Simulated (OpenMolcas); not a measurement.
# A workflow on C2H5B (SMILES BC=C), part 2 of 2

OpenMolcas 26.06.

**5. The vertical excitations at MC-PDFT[tOPBE](2,3)/ANO-R2 (sfX2C, RICD fitting, 5 states averaged) (run 4)**

Input file step4.input:

```
* C2H5B MC-PDFT
&GATEWAY
Coord
8
bohr
B     -1.17011842     1.65596700    -1.31128096
C      0.60849181     0.51684010     0.67557709
C      0.86832915    -1.99233825     0.87966751
H     -2.31756012     0.25681378    -2.67358452
H     -1.44148309     3.88962328    -1.53710323
H      1.69584022     1.69980865     1.96021291
H     -0.17517761    -3.25505325    -0.35791413
H      2.10572182    -2.87956467     2.25916758
Basis = ANO-R2
Group = NoSym
RICD
&SEWARD
GridInput
Grid=UltraFine
End of Grid
&RASSCF
FileOrb = $CurrDir/step2.RasOrb
Spin = 1
Nactel = 2 0 0
Inactive = 10
Ras2 = 3
CIRoot = 5 5 1
OrbListing = Nothing
OrbAppear = Compact
XMSI
&MCPDFT
KSDFT = T:OPBE
MSPDFT
```

Launch:

```
$ export MOLCAS_MEM=1860
$ pymolcas step4.input > step4.log
```

Log:

```text
--- Start Module: gateway ---

                                              &GATEWAY

                       available to each process: 1.9 GB of memory, 1 thread

++    Symmetry information:
      ---------------------

                    Character Table for C1

                             E
                    a        1  x, y, xy, Rz, z, xz, Ry, yz, Rx, I
--

++    Basis set information:
      ----------------------

      Basis set label: B.ANO-R...4S4P2D1F.

      Electronic valence basis set:
      ------------------
      Associated Effective Charge   5.000000 au
      Associated Actual Charge      5.000000 au
      Nuclear Model: Finite nucleus - Gaussian distribution
        Gaussian exponent, Xi/bohr**(-2):  7.11787E+08

      Shell  nPrim  nBasis  Cartesian Spherical Contaminant
         s      12       4        X
         p       7       4        X
         d       3       2                 X
         f       2       1                 X

      Basis set label: C.ANO-R...4S4P2D1F.

      Electronic valence basis set:
      ------------------
      Associated Effective Charge   6.000000 au
      Associated Actual Charge      6.000000 au
      Nuclear Model: Finite nucleus - Gaussian distribution
        Gaussian exponent, Xi/bohr**(-2):  6.80775E+08

      Shell  nPrim  nBasis  Cartesian Spherical Contaminant
         s      12       4        X
         p       7       4        X
         d       3       2                 X
         f       2       1                 X

      Basis set label: H.ANO-R...3S2P1D.

      Electronic valence basis set:
      ------------------
      Associated Effective Charge   1.000000 au
      Associated Actual Charge      1.000000 au
      Nuclear Model: Finite nucleus - Gaussian distribution
        Gaussian exponent, Xi/bohr**(-2):  2.12482E+09

      Shell  nPrim  nBasis  Cartesian Spherical Contaminant
         s       7       3        X
         p       4       2        X
         d       2       1                 X
--

++    Molecular structure info:
      -------------------------

                    ************************************************
                    **** Cartesian Coordinates / bohr, angstrom ****
                    ************************************************

     Center  Label                x              y              z                     x              y              z
        1      B1              -1.170118       1.655967      -1.311281             -0.619200       0.876300      -0.693900
        2      C2               0.608492       0.516840       0.675577              0.322000       0.273500       0.357500
        3      C3               0.868329      -1.992338       0.879668              0.459500      -1.054300       0.465500
[... 4 lines of this table left out ...]
        8      H8               2.105722      -2.879565       2.259168              1.114300      -1.523800       1.195500

                    ***************************************
                    *    InterNuclear Distances / bohr    *
                    ***************************************

               1 B1            2 C2            3 C3            4 H4            5 H5            6 H6
    1 B1       0.000000
    2 C2       2.899771        0.000000
    3 C3       4.718650        2.530839        0.000000
    4 H4       2.264978        4.454916        5.275810        0.000000
    5 H5       2.261383        4.524822        6.765610        3.905945        0.000000
    6 H6       4.349519        2.057190        3.935010        6.297753        5.183561        0.000000
    7 H7       5.100680        3.988662        2.053038        4.720735        7.351219        5.781442
    8 H8       6.637038        4.035470        2.054588        7.330371        8.533243        4.607389

               7 H7            8 H8
    7 H7       0.000000
    8 H8       3.491792        0.000000

                    *******************************************
                    *    InterNuclear Distances / angstrom    *
                    *******************************************

               1 B1            2 C2            3 C3            4 H4            5 H5            6 H6
    1 B1       0.000000
    2 C2       1.534493        0.000000
    3 C3       2.497002        1.339262        0.000000
    4 H4       1.198574        2.357440        2.791839        0.000000
    5 H5       1.196673        2.394433        3.580207        2.066937        0.000000
    6 H6       2.301666        1.088618        2.082317        3.332627        2.743022        0.000000
    7 H7       2.699164        2.110709        1.086421        2.498106        3.890098        3.059408
    8 H8       3.512170        2.135479        1.087241        3.879065        4.515598        2.438125

               7 H7            8 H8
    7 H7       0.000000
    8 H8       1.847777        0.000000

                    **************************************
                    *    Valence Bond Angles / degree    *
                    **************************************
                          Atom centers                 Phi
                      2 C2       1 B1       4 H4       118.70
                      2 C2       1 B1       5 H5       122.01
                      4 H4       1 B1       5 H5       119.29
                      1 B1       2 C2       3 C3       120.51
                      1 B1       2 C2       6 H6       121.75
                      3 C3       2 C2       6 H6       117.74
                      2 C2       3 C3       7 H7       120.60
                      2 C2       3 C3       8 H8       122.96
                      7 H7       3 C3       8 H8       116.44

[... 68 lines left out ...]
      Nuclear repulsion energy =   58.08744224
[... 40 lines left out ...]
      weights                                0.200 0.200 0.200 0.200 0.200
[... 27 lines left out ...]
                                         RASSCF iterations: Energy and convergence statistics
[... 9 lines left out ...]
      No convergence after200 iterations
[... 14 lines left out ...]
      Note: transformation to natural orbitals
[... 2 lines left out ...]
      printout of CI-coefficients larger than  0.05 for root  1
      energy=    -103.349888
      conf/sym  111     Coeff  Weight
[... 5 lines left out ...]
      printout of CI-coefficients larger than  0.05 for root  2
      energy=    -103.085234
      conf/sym  111     Coeff  Weight
[... 6 lines left out ...]
      printout of CI-coefficients larger than  0.05 for root  3
      energy=    -103.066555
      conf/sym  111     Coeff  Weight
[... 6 lines left out ...]
      printout of CI-coefficients larger than  0.05 for root  4
      energy=    -102.920000
      conf/sym  111     Coeff  Weight
[... 6 lines left out ...]
      printout of CI-coefficients larger than  0.05 for root  5
      energy=    -102.813598
      conf/sym  111     Coeff  Weight
[... 4 lines left out ...]
      Natural orbitals and occupation numbers for root  1
[... 2 lines left out ...]
      Natural orbitals and occupation numbers for root  2
[... 2 lines left out ...]
      Natural orbitals and occupation numbers for root  3
[... 2 lines left out ...]
      Natural orbitals and occupation numbers for root  4
[... 2 lines left out ...]
      Natural orbitals and occupation numbers for root  5
[... 3 lines left out ...]
      *                                                    Final results                                                     *
[... 2 lines left out ...]
++    Final optimization conditions:
[... 3 lines left out ...]
      RASSCF energy for state  5                   -102.81359825
[... 9 lines left out ...]
      Final state energy(ies):
[... 2 lines left out ...]
::    RASSCF root number  1 Total energy:   -103.34988774
::    RASSCF root number  2 Total energy:   -103.08523440
::    RASSCF root number  3 Total energy:   -103.06655493
::    RASSCF root number  4 Total energy:   -102.92000021
::    RASSCF root number  5 Total energy:   -102.81359825
      Von Neumann Entropy (Root   1) =  0.00961
[... 28 lines left out ...]
      Dipole Moment (debye):
[... 48 lines left out ...]
      Von Neumann Entropy (Root   2) =  1.00744
[... 28 lines left out ...]
      Dipole Moment (debye):
[... 48 lines left out ...]
      Von Neumann Entropy (Root   3) =  0.99515
[... 28 lines left out ...]
      Dipole Moment (debye):
[... 45 lines left out ...]
--

      Von Neumann Entropy (Root   4) =  0.05420

      Mulliken population analysis for root number:  4
      -----------------------------------------------

++    Molecular charges:
      ------------------

      Mulliken charges per centre
      ---------------------------

                B1      C2      C3      H4      H5      H6      H7      H8
      Total    5.7211  5.5729  6.2341  0.9483  0.9874  0.8126  0.8437  0.8800

      N-E     -0.7211  0.4271 -0.2341  0.0517  0.0126  0.1874  0.1563  0.1200

      Total electronic charge=   22.000000

      Total            charge=   -0.000000
--

      Expectation values of various properties for root number:  4
      -----------------------------------------------------------

++    Molecular properties:
      ---------------------

      Charge (e):
                      =   -0.0000
      Dipole Moment (debye):
      Origin of the operator (angstrom)=    0.0622    0.0031    0.0512
                   X=  1.9831E+00               Y= -1.8050E+00               Z=  2.6175E+00           Total=  3.7473E+00
      Quadrupole Moment (debye*angstrom):
      Origin of the operator (angstrom)=    0.0622    0.0031    0.0512
                  XX= -2.3362E+01              XY=  2.7941E+00              XZ=  6.8200E-01              YY= -2.5299E+01
                  YZ=  2.2474E+00              ZZ= -2.2626E+01
      In traceless form (debye*angstrom)
                  XX=  6.0026E-01              XY=  4.1911E+00              XZ=  1.0230E+00              YY= -2.3049E+00
                  YZ=  3.3711E+00              ZZ=  1.7046E+00
--

      LoProp population analysis for root number:  4
      -----------------------------------------------

++    LoProp analysis:
      ----------------

++    Static properties:
      ------------------

      LoProp Charges per center

                   B1       C2       C3       H4       H5       H6       H7       H8
      Nuclear      5.0000   6.0000   6.0000   1.0000   1.0000   1.0000   1.0000   1.0000
      Electronic  -5.6660  -5.8816  -6.5922  -0.8819  -0.8765  -0.7003  -0.6920  -0.7096

      Total       -0.6660   0.1184  -0.5922   0.1181   0.1235   0.2997   0.3080   0.2904
--

      Natural Bond Order analysis for root number:  4

++    Natural Bond Order analysis
      ---------------------------
      Based on LoProp computed density
      -------------------------------------------------------------------------------------
      Atom A       Atom B       Bond Order
        B1           H4             0.781
      -------------------------------------------------------------------------------------
      NBO located      1.562 electrons involved in    1 bonds.
      NBO located      1.000 non-bonded electrons on atom B1
      NBO located      0.996 non-bonded electrons on atom C2
      NBO located      0.900 non-bonded electrons on atom C2
      NBO located      0.997 non-bonded electrons on atom C3
      The remaining    7.080 electrons are to be considered as diffuse
--

--

      Von Neumann Entropy (Root   5) =  0.97316

      Mulliken population analysis for root number:  5
      -----------------------------------------------

++    Molecular charges:
      ------------------

      Mulliken charges per centre
      ---------------------------

                B1      C2      C3      H4      H5      H6      H7      H8
      Total    5.5708  5.2914  6.0066  0.9559  1.0044  1.1073  0.9430  1.1205

      N-E     -0.5708  0.7086 -0.0066  0.0441 -0.0044 -0.1073  0.0570 -0.1205

      Total electronic charge=   22.000000

      Total            charge=   -0.000000
--

      Expectation values of various properties for root number:  5
      -----------------------------------------------------------

++    Molecular properties:
      ---------------------

      Charge (e):
                      =   -0.0000
      Dipole Moment (debye):
      Origin of the operator (angstrom)=    0.0622    0.0031    0.0512
                   X=  3.2264E+00               Y= -9.2284E-01               Z= -1.3869E+00           Total=  3.6311E+00
      Quadrupole Moment (debye*angstrom):
      Origin of the operator (angstrom)=    0.0622    0.0031    0.0512
                  XX= -3.2950E+01              XY= -1.1519E+00              XZ= -1.6708E+00              YY= -3.2094E+01
                  YZ=  4.0700E+00              ZZ= -3.2452E+01
      In traceless form (debye*angstrom)
                  XX= -6.7678E-01              XY= -1.7278E+00              XZ= -2.5062E+00              YY=  6.0724E-01
                  YZ=  6.1050E+00              ZZ=  6.9539E-02
--

      LoProp population analysis for root number:  5
      -----------------------------------------------

++    LoProp analysis:
      ----------------

++    Static properties:
      ------------------

      LoProp Charges per center

                   B1       C2       C3       H4       H5       H6       H7       H8
      Nuclear      5.0000   6.0000   6.0000   1.0000   1.0000   1.0000   1.0000   1.0000
      Electronic  -5.5040  -5.9333  -6.3441  -0.8964  -0.8958  -0.8383  -0.7532  -0.8349

      Total       -0.5040   0.0667  -0.3441   0.1036   0.1042   0.1617   0.2468   0.1651
--

      Natural Bond Order analysis for root number:  5

++    Natural Bond Order analysis
      ---------------------------
      Based on LoProp computed density
      -------------------------------------------------------------------------------------
      Atom A       Atom B       Bond Order
      -------------------------------------------------------------------------------------
      NBO located      0.999 non-bonded electrons on atom B1
      NBO located      0.996 non-bonded electrons on atom C2
      NBO located      0.997 non-bonded electrons on atom C3
      The remaining    8.231 electrons are to be considered as diffuse
--

--

      Average orbitals are written to the RASORB file
      Natural orbitals for root   1 are written to the RASORB.1 file
      Natural orbitals for root   2 are written to the RASORB.2 file
      Natural orbitals for root   3 are written to the RASORB.3 file
      Natural orbitals for root   4 are written to the RASORB.4 file
      Natural orbitals for root   5 are written to the RASORB.5 file
      Spin density orbitals for root   1 are written to the SPDORB.1 file
      Spin density orbitals for root   2 are written to the SPDORB.2 file
      Spin density orbitals for root   3 are written to the SPDORB.3 file
      Spin density orbitals for root   4 are written to the SPDORB.4 file
      Spin density orbitals for root   5 are written to the SPDORB.5 file

--- Stop Module: rasscf /rc=_RC_NOT_CONVERGED_ ---
           step4.RasOrb step4.RasOrb.1 step4.RasOrb.2 step4.RasOrb.3 step4.RasOrb.4 step4.RasOrb.5 step4.rasscf.h5 step4.SpdOrb.1 step4.SpdOrb.2 step4.SpdOrb.3 step4.SpdOrb.4
           step4.SpdOrb.5 xmldump
--- Module rasscf spent 4 minutes 41 seconds ---

.#######################.
.# Convergence problem #.
.#######################.

    Timing: Wall=288.69 User=279.71 System=7.20
```

It took 4.8 min on 1 thread of AMD EPYC 7R43 (Zen 3), shared host; peak memory 0.18 GiB.

The iterations ended before the threshold was met.

**6. Outcome**

The summary covers parts 1 to 2.

```
                                                                    quantity                      value
                                              run 1, HF/ANO-R0: total energy              -102.81063 Eh
                                             run 1, HF/ANO-R0: dipole moment                     2.13 D
                                               run 1, HF/ANO-R0: HOMO energy                  -12.74 eV
                                               run 1, HF/ANO-R0: LUMO energy                    0.29 eV
                                             run 1, HF/ANO-R0: HOMO–LUMO gap                   13.04 eV
                  run 2, CASSCF(2,3)/ANO-R2: energy of the lowest of 5 roots              -103.37002 Eh
                   run 2, CASSCF(2,3)/ANO-R2: dipole moment (CASSCF density)                     0.96 D
run 2, CASSCF(2,3)/ANO-R2: lowest excitation energy within this active space                    6.72 eV
                                            run 3, MC-PDFT[tPBE](2,3)/ANO-R2  no result (not converged)
                                           run 4, MC-PDFT[tOPBE](2,3)/ANO-R2  no result (not converged)
```

In words: Mulliken charges (run 1, HF/ANO-R0) run from -0.52 on C3 to +0.31 on H7; they depend strongly on the basis. The orbitals (run 2, CASSCF(2,3)/ANO-R2) are averaged over several states, so each root lies above its own optimum (it can stand above Hartree-Fock), and forces and dipoles share that bias. The basis has no diffuse functions, so Rydberg states are missing or pushed up, and the true lowest state may lie lower. 2 of the 4 runs did not end normally.
